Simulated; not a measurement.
# C₄H₉S+: energies up the ladder, part 2 of 2

Aim: energies up the ladder, for C₄H₉S+, with the cost of each level. Charge +1.

Gaussian bases. Earlier steps stand in the parts before.

## (5) Single point, PBE-D4/def2-TZVPP

input.yaml reads:

```yaml
crystal:
  periodic: [false, false, false]
  atoms:
    - { symbol: C, position_ang: [0.6808308, -1.42623467, 0.0501397] }
    - { symbol: C, position_ang: [-0.66022886, -1.20947065, 0.73388336] }
    - { symbol: C, position_ang: [-1.33857383, -0.07424434, -0.01057516] }
    - { symbol: S, position_ang: [-0.01739049, 1.13825053, -0.34016422] }
    - { symbol: C, position_ang: [1.35357893, -0.06474403, -0.10310689] }
    - { symbol: H, position_ang: [0.53432161, -1.87832018, -0.93286569] }
    - { symbol: H, position_ang: [1.33171182, -2.08940017, 0.62062777] }
    - { symbol: H, position_ang: [-0.52557014, -0.94458201, 1.78555724] }
    - { symbol: H, position_ang: [-1.28587165, -2.10236033, 0.69729972] }
    - { symbol: H, position_ang: [-1.69851507, -0.36703201, -0.99810099] }
    - { symbol: H, position_ang: [-2.14105653, 0.43736995, 0.51989165] }
    - { symbol: H, position_ang: [0.01578084, 1.72139844, 0.87446315] }
    - { symbol: H, position_ang: [1.89631181, 0.2538994, 0.78533306] }
    - { symbol: H, position_ang: [2.00345077, 0.02296007, -0.97136272] }
total_charge: 1
basis:
  gaussian: { orbitals: def2-TZVPP }
hamiltonian:
  xc: pbe
  dispersion: d4
```

On the command line:

```
> dft run input.yaml --threads 4 --pin off --max-ram 10240MiB --backend cpu --events-out ev --progress --plain --runs-dir out
```

The program printed:

```text
Warning: RAYON_NUM_THREADS=4 ignored (pool sized by the plan → 4); use --threads N
Engine: dft, x86_64-unknown-linux-gnu
Functional definition: PBE
  parameter kappa = 0.804
  parameter beta = 0.06672455060314922
  exchange = pbe_x(kappa = kappa, mu = beta*pi^2/3)
  correlation = pbe_c(beta = beta)
1535 factors; their error is unknown
mean field evaluation 1: about -15086.3056 eV, gradient 1.1e2 eV
mean field evaluation 2: about -14915.6920 eV, gradient 2.5e2 eV
mean field evaluation 4: about -15113.3664 eV, gradient 2.3e1 eV
mean field evaluation 8: about -15114.5919 eV, gradient 1.3e-1 eV
mean field evaluation 16: about -15114.5453 eV, gradient 9.6e-4 eV
mean field -15114.54531044 eV, -555.4492951518 hartree, gradient 3.8e-5 eV, S^2 0.000000; 0 other end points of the search recorded, 0 dependent functions left out
reference -15114.54534963 eV, -555.4492965922 hartree; 24, 24 occupied and 268, 268 virtual orbitals, 1535 factors
Total energy: -15114.83189810 eV, -555.4598270542 hartree
```

It took 1.9 s on 4 threads of Intel Xeon Platinum 8375C at 2.90GHz (Ice Lake), shared host; peak memory 0.44 GiB.

## (6) Single point, r2SCAN-D4/def2-TZVPP

Changes to input.yaml since step 5:

```diff
@@ -21,3 +21,3 @@
 hamiltonian:
-  xc: pbe
+  xc: r2scan
   dispersion: d4
```

On the command line:

```
> dft run input.yaml --threads 4 --pin off --max-ram 10240MiB --backend cpu --events-out ev --progress --plain --runs-dir out
```

The program printed:

```text
Warning: RAYON_NUM_THREADS=4 ignored (pool sized by the plan → 4); use --threads N
[... 1 set-up line as earlier in the session ...]
Functional definition: r2SCAN
  parameter k0 = 0.174
  parameter k1 = 0.065
  parameter a1 = 4.9479
  exchange = r2scan_x(k0 = k0, k1 = k1, a1 = a1)
  correlation = r2scan_c
1535 factors; their error is unknown
mean field evaluation 1: about -15098.3869 eV, gradient 9.9e1 eV
mean field evaluation 2: about -14978.4960 eV, gradient 2.1e2 eV
mean field evaluation 4: about -15121.3876 eV, gradient 1.5e1 eV
mean field evaluation 8: about -15121.8857 eV, gradient 3.6e-1 eV
mean field evaluation 16: about -15121.8389 eV, gradient 8.5e-4 eV
mean field -15121.83888937 eV, -555.7173292338 hartree, gradient 1.4e-5 eV, S^2 0.000000; 0 other end points of the search recorded, 0 dependent functions left out
reference -15121.83890138 eV, -555.7173296752 hartree; 24, 24 occupied and 268, 268 virtual orbitals, 1535 factors
Total energy: -15121.90843168 eV, -555.7198848665 hartree
```

Run time: 3.2 s. Hardware: 4 threads of Intel Xeon Platinum 8375C at 2.90GHz (Ice Lake), shared host; peak memory 0.47 GiB.

## (7) Single point, B3LYP-D4/def2-TZVPP

Changes to input.yaml since step 6:

```diff
@@ -21,3 +21,3 @@
 hamiltonian:
-  xc: r2scan
+  xc: { name: B3LYP }
   dispersion: d4
```

On the command line:

```
> dft run input.yaml --threads 4 --pin off --max-ram 10240MiB --backend cpu --events-out ev --progress --plain --runs-dir out
```

The program printed:

```text
Warning: RAYON_NUM_THREADS=4 ignored (pool sized by the plan → 4); use --threads N
[... 1 set-up line as earlier in the session ...]
Functional definition: B3LYP
  parameter a0 = 0.2
  parameter ax = 0.72
  parameter ac = 0.81
  exchange = (1 - a0 - ax)*slater_x + ax*b88_x + a0*exact_x
  correlation = (1 - ac)*vwn_rpa_c + ac*lyp_c
1547 factors; their error is unknown
mean field evaluation 1: about -15104.3935 eV, gradient 9.6e1 eV
mean field evaluation 2: about -15005.8969 eV, gradient 1.9e2 eV
mean field evaluation 4: about -15125.5490 eV, gradient 1.2e1 eV
mean field evaluation 8: about -15125.8611 eV, gradient 2.5e-1 eV
mean field evaluation 16: about -15125.8361 eV, gradient 6.2e-4 eV
mean field -15125.83605197 eV, -555.8642222501 hartree, gradient 7.4e-5 eV, S^2 0.000000; 0 other end points of the search recorded, 0 dependent functions left out
reference -15125.83630747 eV, -555.8642316396 hartree; 24, 24 occupied and 268, 268 virtual orbitals, 1547 factors
Total energy: -15126.29776630 eV, -555.8811899385 hartree
```

It took 2.5 s on 4 threads of Intel Xeon Platinum 8375C at 2.90GHz (Ice Lake), shared host; peak memory 0.66 GiB.

## (8) Single point, wB97M-V/def2-TZVPP

Changes to input.yaml since step 7:

```diff
@@ -21,3 +21,2 @@
 hamiltonian:
-  xc: { name: B3LYP }
-  dispersion: d4
+  xc: { name: wB97M-V }
```

On the command line:

```
> dft run input.yaml --threads 4 --pin off --max-ram 10240MiB --backend cpu --events-out ev --progress --plain --runs-dir out
```

The program printed, shortened:

```text
Warning: RAYON_NUM_THREADS=4 ignored (pool sized by the plan → 4); use --threads N
[...]
Functional definition: wB97M-V
[...]
  gx(w, u) = 1 - cx + cx01*u + cx10*w
  gss(w, u) = css00 + css04*u^4 + css10*w + css20*w^2 + css43*w^4*u^3
  gos(w, u) = cos00 + cos10*w + (cos20 + cos21*u)*w^2 + (cos60 + cos61*u)*w^6
[...]
      + integral(e_c_pw_mod_opposite_spin*gos(b97_w_opposite, b97_u_opposite)) + vv10(b, c)
1542 factors; their error is unknown
390 factors; integrals over basis functions are off by at most 8.2e-6 eV
[...]
mean field -15122.16238697 eV, -555.7292175515 hartree, gradient 5.8e-5 eV, S^2 0.000000; 0 other end points of the search recorded, 0 dependent functions left out
reference -15122.16243514 eV, -555.7292193215 hartree; 24, 24 occupied and 268, 268 virtual orbitals, 1542 factors
Total energy: -15122.16243514 eV, -555.7292193215 hartree
```

Wall time 6.4 s (4 threads of Intel Xeon Platinum 8375C at 2.90GHz (Ice Lake), shared host); peak memory 0.87 GiB.

## (9) Single point, B2PLYP/def2-TZVPP

Changes to input.yaml since step 8:

```diff
@@ -21,2 +21,2 @@
 hamiltonian:
-  xc: { name: wB97M-V }
+  xc: { name: B2PLYP }
```

On the command line:

```
> dft run input.yaml --threads 4 --pin off --max-ram 10240MiB --backend cpu --events-out ev --progress --plain --runs-dir out
```

The program printed, shortened:

```text
Warning: RAYON_NUM_THREADS=4 ignored (pool sized by the plan → 4); use --threads N
[...]
Functional definition: B2PLYP
[...]
1689 factors; integrals over basis functions are off by at most 8.6e-4 eV
[...]
mean field -15109.95267907 eV, -555.2805190619 hartree, gradient 6.8e-6 eV, S^2 0.000000; 0 other end points of the search recorded, 0 dependent functions left out
9 core orbitals not correlated: weight in the atoms' cores, before any rotation towards them, 1.000 or more for the frozen orbitals, at most 0.000 for the correlated occupied ones
reference -15109.95284104 eV, -555.2805250145 hartree; 15, 15 occupied and 268, 268 virtual orbitals, 1689 factors
second order -28.24020172 eV of doubles, -0.00000000 eV of singles
Total energy: -15117.57769551 eV, -555.5607332478 hartree
```

Run time: 5.1 s. Hardware: 4 threads of Intel Xeon Platinum 8375C at 2.90GHz (Ice Lake), shared host; peak memory 0.94 GiB.

## (10) Single point, LDA/def2-TZVPP

Changes to input.yaml since step 9:

```diff
@@ -21,2 +21,2 @@
 hamiltonian:
-  xc: { name: B2PLYP }
+  xc: lda
```

On the command line:

```
> dft run input.yaml --threads 4 --pin off --max-ram 10240MiB --backend cpu --events-out ev --progress --plain --runs-dir out
```

The program printed:

```text
Warning: RAYON_NUM_THREADS=4 ignored (pool sized by the plan → 4); use --threads N
[... 1 set-up line as earlier in the session ...]
Functional definition: SPW92
  exchange = slater_x
  correlation = pw_c
1535 factors; their error is unknown
mean field evaluation 1: about -15016.7785 eV, gradient 1.1e2 eV
mean field evaluation 2: about -14835.1580 eV, gradient 2.6e2 eV
mean field evaluation 4: about -15045.8326 eV, gradient 2.5e1 eV
mean field evaluation 8: about -15047.3009 eV, gradient 1.5e-1 eV
mean field evaluation 16: about -15047.2571 eV, gradient 9.3e-4 eV
mean field -15047.25710815 eV, -552.9764993273 hartree, gradient 4.4e-5 eV, S^2 0.000000; 0 other end points of the search recorded, 0 dependent functions left out
reference -15047.25714503 eV, -552.9765006827 hartree; 24, 24 occupied and 268, 268 virtual orbitals, 1535 factors
Total energy: -15047.25714503 eV, -552.9765006827 hartree
```

Wall time 1.3 s (4 threads of Intel Xeon Platinum 8375C at 2.90GHz (Ice Lake), shared host); peak memory 0.43 GiB.

## (11) Single point, PBE0-D4/def2-SVP

Changes to input.yaml since step 10:

```diff
@@ -19,4 +19,5 @@
 basis:
-  gaussian: { orbitals: def2-TZVPP }
+  gaussian: { orbitals: def2-SVP }
 hamiltonian:
-  xc: lda
+  xc: pbe0
+  dispersion: d4
```

On the command line:

```
> dft run input.yaml --threads 4 --pin off --max-ram 10240MiB --backend cpu --events-out ev --progress --plain --runs-dir out
```

The program printed:

```text
Warning: RAYON_NUM_THREADS=4 ignored (pool sized by the plan → 4); use --threads N
[... 2 set-up lines as earlier in the session ...]
  parameter a = 0.25
[... 2 set-up lines as earlier in the session ...]
  exchange = (1 - a)*pbe_x(kappa = kappa, mu = beta*pi^2/3) + a*exact_x
[... 1 set-up line as earlier in the session ...]
1362 factors; their error is unknown
mean field evaluation 1: about -15093.9728 eV, gradient 7.4e1 eV
mean field evaluation 2: about -15083.5494 eV, gradient 9.7e1 eV
mean field evaluation 4: about -15107.6811 eV, gradient 1.8e0 eV
mean field evaluation 8: about -15107.7193 eV, gradient 4.4e-2 eV
mean field -15107.71925606 eV, -555.1984422803 hartree, gradient 5.2e-5 eV, S^2 0.000000; 0 other end points of the search recorded, 0 dependent functions left out
reference -15107.71928206 eV, -555.1984432357 hartree; 24, 24 occupied and 95, 95 virtual orbitals, 1362 factors
Total energy: -15107.95831806 eV, -555.2072276466 hartree
```

Wall time 0.78 s (4 threads of Intel Xeon Platinum 8375C at 2.90GHz (Ice Lake), shared host); peak memory 0.24 GiB.

## (12) Single point, PBE-D4/def2-SVP

Changes to input.yaml since step 11:

```diff
@@ -21,3 +21,3 @@
 hamiltonian:
-  xc: pbe0
+  xc: pbe
   dispersion: d4
```

On the command line:

```
> dft run input.yaml --threads 4 --pin off --max-ram 10240MiB --backend cpu --events-out ev --progress --plain --runs-dir out
```

The program printed, shortened:

```text
Warning: RAYON_NUM_THREADS=4 ignored (pool sized by the plan → 4); use --threads N
[... 6 set-up lines as earlier in the session ...]
1359 factors; their error is unknown
mean field evaluation 1: about -15083.8227 eV, gradient 9.2e1 eV
mean field evaluation 2: about -14964.1642 eV, gradient 2.0e2 eV
mean field evaluation 4: about -15105.4827 eV, gradient 1.4e1 eV
mean field evaluation 8: about -15105.9541 eV, gradient 2.7e-1 eV
mean field evaluation 16: about -15105.8825 eV, gradient 5.7e-4 eV
mean field -15105.88246621 eV, -555.1309414984 hartree, gradient 3.8e-5 eV, S^2 0.000000; 0 other end points of the search recorded, 0 dependent functions left out
reference -15105.88250285 eV, -555.1309428449 hartree; 24, 24 occupied and 95, 95 virtual orbitals, 1359 factors
Total energy: -15106.16905132 eV, -555.1414733069 hartree
```

Run time: 0.8 s. Hardware: 4 threads of Intel Xeon Platinum 8375C at 2.90GHz (Ice Lake), shared host; peak memory 0.17 GiB.

## (13) Geometries side by side

```tsv
level	C1–C2 (Å)	C1–C5 (Å)	C2–C3 (Å)	rotational constants (MHz)	highest frequency (cm⁻¹)	CPU time
PBE0-D4/def2-TZVPP	1.5208	1.5263	1.5176	5895.5, 4286.7, 2784.2	3182	1.8 min
```

Constants are for the commonest isotopes at the equilibrium geometry; times are CPU times of the relaxations.

## (14) Total energies

```tsv
level	energy (eV)	CPU time
PBE-D4/def2-TZVPP	-15114.8319	6.7 s
r2SCAN-D4/def2-TZVPP	-15121.9084	11 s
B3LYP-D4/def2-TZVPP	-15126.2978	9 s
wB97M-V/def2-TZVPP	-15122.1624	24 s
B2PLYP/def2-TZVPP	-15117.5777	19 s
LDA/def2-TZVPP	-15047.2571	4.3 s
PBE0-D4/def2-SVP	-15107.9583	2.7 s
PBE-D4/def2-SVP	-15106.1691	2.8 s
```

## (15) What came out

This closing draws on all 2 parts.

```
                         quantity             value
      C1–C2 at PBE0-D4/def2-TZVPP           1.521 Å
      C1–C5 at PBE0-D4/def2-TZVPP           1.526 Å
      C2–C3 at PBE0-D4/def2-TZVPP           1.518 Å
frequencies at PBE0-D4/def2-TZVPP  109 to 3182 cm⁻¹
        energy at PBE-D4/def2-SVP     -15106.169 eV
```

**Reading.** No mode is imaginary, so the geometry is a minimum. These totals serve in differences with atoms or fragments at the same level; alone they don't rank the methods.
